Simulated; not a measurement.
CH2Cl2, charge -1, doublet, at the geometry of the source list (a state made from the parent by changing its charge; the spin is typed, not shown lowest) (a gas-phase anion, which may not be bound at this level); B97M-V/def2-SVP.

The input:
Input:
```yaml
crystal:
  periodic: [false, false, false]
  atoms:
    - {symbol: Cl, position_ang: [-1.44920000, 0.86250000, -0.04120000]}
    - {symbol: C, position_ang: [-0.00220000, -0.15550000, 0.00900000]}
    - {symbol: Cl, position_ang: [1.47330000, 0.81980000, -0.05570000]}
    - {symbol: H, position_ang: [-0.00570000, -0.71150000, 0.94580000]}
    - {symbol: H, position_ang: [-0.01620000, -0.81530000, -0.85780000]}
basis:
  gaussian:
    orbitals: def2-SVP
hamiltonian:
  xc: {name: B97M-V}
total_charge: -1
magnetization: {spin_polarized: true, initial_magnetization: 1}
```

Output, abridged:

```
Functional definition: B97M-V
664 factors; their error is unknown
mean field evaluation 1: about -26095.3952 eV, gradient 1.5e1 eV
mean field evaluation 2: about -26095.0745 eV, gradient 1.7e1 eV
mean field evaluation 4: about -26096.7663 eV, gradient 9.6e-1 eV
mean field evaluation 8: about -26096.7444 eV, gradient 7.6e-2 eV
mean field evaluation 16: about -26096.7445 eV, gradient 1.5e-5 eV
mean field -26096.74445553 eV, -959.0376697319 hartree, gradient 1.5e-5 eV, S^2 0.751617; 1 other end points of the search recorded, 0 dependent functions left out
reference -26096.74448968 eV, -959.0376709869 hartree; 22, 21 occupied and 38, 39 virtual orbitals, 664 factors
Total energy: -26096.74448968 eV, -959.0376709869 hartree
```
